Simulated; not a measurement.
Born–Oppenheimer molecular dynamics of CH$_{6}$BCl (9 atoms, charge 0, multiplicity 1). It starts at the highest image of a converged band, a first-order saddle point between two minima.

All numbers below come from RKS revPBE-D4/def2-SVP.

```yaml
ensemble: NVE (velocity Verlet)
time_step: 0.5 fs
steps_asked: 200
starting_velocities_drawn_for: 300 K
seed: 4835
```

Frames 1 fs apart, positions in Å, forces in eV/Å.

Velocities at 15.0 fs (Å/ps):

```
B -0.31 15.73 -3.67
H 0.47 -20.03 6.02
C 0.86 0.46 4.39
H -5.64 -6.26 17.48
H -19.56 4.77 -0.49
H 0.20 14.91 -10.17
H -20.07 -19.67 11.53
Cl 0.87 -3.70 -1.53
H 7.13 -17.76 16.45
```

```xyz
9
Properties=species:S:1:pos:R:3:forces:R:3 time_fs=15.0 energy_less_start_eV=-0.080 T=389
B 0.027 0.294 0.067 -1.23 0.95 -0.64
H 0.161 -0.301 1.336 0.04 -0.79 0.03
C 1.379 0.015 -0.733 -0.26 0.55 0.94
H 1.646 -1.051 -0.769 0.00 -0.31 -0.27
H 1.324 0.465 -1.738 -0.11 -0.14 -0.28
H 2.195 0.552 -0.207 0.14 -0.08 -0.04
H -1.177 -0.012 -0.239 1.32 0.08 0.30
Cl -0.074 2.237 0.777 0.05 -0.51 -0.51
H 0.113 0.545 1.449 0.05 0.25 0.47
9
Properties=species:S:1:pos:R:3:forces:R:3 time_fs=16.0 energy_less_start_eV=-0.105 T=417
B 0.026 0.310 0.063 -1.39 0.77 -0.48
H 0.161 -0.324 1.342 0.02 -0.44 0.06
C 1.380 0.016 -0.729 -0.33 0.55 0.66
H 1.641 -1.058 -0.753 -0.02 -0.08 -0.30
H 1.304 0.469 -1.739 -0.04 -0.31 -0.09
H 2.196 0.566 -0.217 0.14 -0.11 -0.02
H -1.191 -0.031 -0.227 1.52 0.21 0.28
Cl -0.073 2.233 0.775 0.03 -0.50 -0.54
H 0.120 0.528 1.468 0.07 -0.09 0.41
9
Properties=species:S:1:pos:R:3:forces:R:3 time_fs=17.0 energy_less_start_eV=-0.140 T=456
B 0.024 0.327 0.059 -1.37 0.58 -0.03
H 0.162 -0.352 1.349 0.00 0.02 0.01
C 1.381 0.017 -0.723 -0.40 0.52 0.39
H 1.635 -1.067 -0.740 -0.06 0.17 -0.31
H 1.284 0.469 -1.742 0.04 -0.45 0.11
H 2.198 0.580 -0.227 0.13 -0.15 -0.02
H -1.190 -0.048 -0.211 1.57 0.32 0.23
Cl -0.073 2.229 0.773 0.02 -0.51 -0.57
H 0.128 0.510 1.490 0.07 -0.49 0.19
9
Properties=species:S:1:pos:R:3:forces:R:3 time_fs=18.0 energy_less_start_eV=-0.188 T=508
B 0.021 0.344 0.054 -1.11 0.49 0.23
H 0.163 -0.379 1.356 0.00 0.30 0.09
C 1.381 0.018 -0.718 -0.48 0.47 0.19
H 1.628 -1.073 -0.729 -0.08 0.38 -0.31
H 1.264 0.466 -1.743 0.12 -0.53 0.24
H 2.201 0.592 -0.238 0.11 -0.19 -0.02
H -1.174 -0.062 -0.193 1.37 0.35 0.13
Cl -0.072 2.225 0.771 -0.01 -0.50 -0.60
H 0.137 0.488 1.515 0.07 -0.76 0.06
9
Properties=species:S:1:pos:R:3:forces:R:3 time_fs=19.0 energy_less_start_eV=-0.251 T=578
B 0.017 0.362 0.050 -0.61 0.52 0.40
H 0.164 -0.404 1.363 0.02 0.35 0.18
C 1.380 0.020 -0.712 -0.55 0.45 0.08
H 1.621 -1.076 -0.722 -0.09 0.49 -0.29
H 1.245 0.458 -1.742 0.18 -0.54 0.28
H 2.206 0.602 -0.249 0.08 -0.23 -0.03
H -1.145 -0.073 -0.174 0.94 0.30 -0.01
Cl -0.071 2.221 0.769 -0.04 -0.48 -0.63
H 0.146 0.458 1.540 0.07 -0.86 0.01
9
Properties=species:S:1:pos:R:3:forces:R:3 time_fs=20.0 energy_less_start_eV=-0.319 T=653
B 0.012 0.381 0.046 0.11 0.64 0.57
H 0.165 -0.425 1.373 0.03 0.33 0.24
C 1.380 0.023 -0.706 -0.64 0.47 0.08
H 1.613 -1.075 -0.717 -0.07 0.47 -0.24
H 1.228 0.444 -1.739 0.21 -0.48 0.21
H 2.211 0.610 -0.260 0.05 -0.25 -0.04
H -1.107 -0.081 -0.155 0.31 0.15 -0.16
Cl -0.070 2.216 0.767 -0.07 -0.46 -0.67
H 0.156 0.420 1.565 0.07 -0.87 0.01
9
Properties=species:S:1:pos:R:3:forces:R:3 time_fs=21.0 energy_less_start_eV=-0.372 T=712
B 0.007 0.399 0.043 0.95 0.85 0.73
H 0.166 -0.444 1.385 0.05 0.26 0.25
C 1.379 0.025 -0.700 -0.72 0.55 0.16
H 1.604 -1.069 -0.715 -0.04 0.33 -0.19
H 1.213 0.426 -1.733 0.22 -0.37 0.06
H 2.217 0.615 -0.272 0.03 -0.25 -0.04
H -1.067 -0.088 -0.138 -0.46 -0.10 -0.30
Cl -0.069 2.212 0.765 -0.11 -0.45 -0.71
H 0.167 0.374 1.590 0.07 -0.81 0.04
9
Properties=species:S:1:pos:R:3:forces:R:3 time_fs=22.0 energy_less_start_eV=-0.406 T=749
B 0.003 0.419 0.040 1.71 1.09 0.79
H 0.168 -0.460 1.399 0.06 -0.10 0.21
C 1.377 0.028 -0.694 -0.79 0.65 0.26
H 1.595 -1.059 -0.714 0.00 0.10 -0.11
H 1.200 0.405 -1.727 0.21 -0.22 -0.14
H 2.223 0.619 -0.283 0.03 -0.23 -0.04
H -1.030 -0.095 -0.123 -1.14 -0.37 -0.41
Cl -0.068 2.208 0.762 -0.14 -0.45 -0.73
H 0.178 0.320 1.616 0.07 -0.47 0.16
9
Properties=species:S:1:pos:R:3:forces:R:3 time_fs=23.0 energy_less_start_eV=-0.428 T=773
B 0.001 0.440 0.038 2.09 1.18 0.72
H 0.170 -0.477 1.415 0.05 -0.83 0.05
C 1.374 0.032 -0.688 -0.83 0.76 0.34
H 1.586 -1.049 -0.715 0.03 -0.15 -0.02
H 1.189 0.381 -1.723 0.18 -0.07 -0.32
H 2.229 0.620 -0.296 0.04 -0.20 -0.03
H -1.005 -0.106 -0.113 -1.49 -0.50 -0.44
Cl -0.068 2.203 0.759 -0.17 -0.43 -0.73
H 0.190 0.262 1.643 0.10 0.23 0.43
9
Properties=species:S:1:pos:R:3:forces:R:3 time_fs=24.0 energy_less_start_eV=-0.461 T=811
B 0.000 0.461 0.037 1.96 0.95 0.57
H 0.173 -0.502 1.431 0.01 -1.42 -0.14
C 1.371 0.036 -0.681 -0.84 0.83 0.31
H 1.577 -1.040 -0.715 0.05 -0.35 0.08
H 1.180 0.356 -1.721 0.16 0.06 -0.42
H 2.236 0.619 -0.308 0.06 -0.15 -0.02
H -0.993 -0.122 -0.106 -1.36 -0.39 -0.39
Cl -0.067 2.198 0.756 -0.20 -0.38 -0.68
H 0.203 0.206 1.675 0.14 0.85 0.70
9
Properties=species:S:1:pos:R:3:forces:R:3 time_fs=25.0 energy_less_start_eV=-0.530 T=887
B 0.001 0.484 0.036 1.45 0.40 0.38
H 0.176 -0.540 1.447 0.00 -1.28 -0.13
C 1.368 0.041 -0.675 -0.79 0.80 0.15
H 1.569 -1.035 -0.715 0.03 -0.41 0.18
H 1.172 0.333 -1.723 0.15 0.15 -0.38
H 2.243 0.616 -0.321 0.08 -0.10 -0.02
H -0.994 -0.141 -0.103 -0.85 -0.05 -0.29
Cl -0.066 2.193 0.753 -0.22 -0.27 -0.59
H 0.218 0.157 1.712 0.15 0.76 0.71
9
Properties=species:S:1:pos:R:3:forces:R:3 time_fs=26.0 energy_less_start_eV=-0.598 T=960
B 0.004 0.506 0.036 0.79 -0.31 0.19
H 0.179 -0.590 1.461 0.03 -0.49 0.15
C 1.363 0.047 -0.668 -0.69 0.65 -0.14
H 1.561 -1.033 -0.714 -0.01 -0.33 0.27
H 1.166 0.310 -1.729 0.16 0.20 -0.23
H 2.251 0.613 -0.334 0.09 -0.06 -0.01
H -1.003 -0.161 -0.103 -0.24 0.39 -0.18
Cl -0.065 2.188 0.750 -0.24 -0.10 -0.46
H 0.234 0.116 1.757 0.11 0.03 0.42
```

Of the whole run (100 fs, mean temperature of the second half 1101 K): The conserved energy stayed within 0.2 meV per atom of its start (net change 0.0067 meV per atom), so the integration is sound. The kinetic energy rose, since the run started high on the potential surface and went downhill. It ends in pieces (CH4BCl + H2), so much of that is their flight and rotation, not heat. A run of 0.1 ps of so small a system gives no equilibrium averages. The orbitals stay closed-shell, which can raise the energy where a bond breaks towards radicals; this wasn't checked here.

Time of the run: 5.8 min on 1 thread of Arm Neoverse V1 (shared host), peak memory 0.14 GiB.
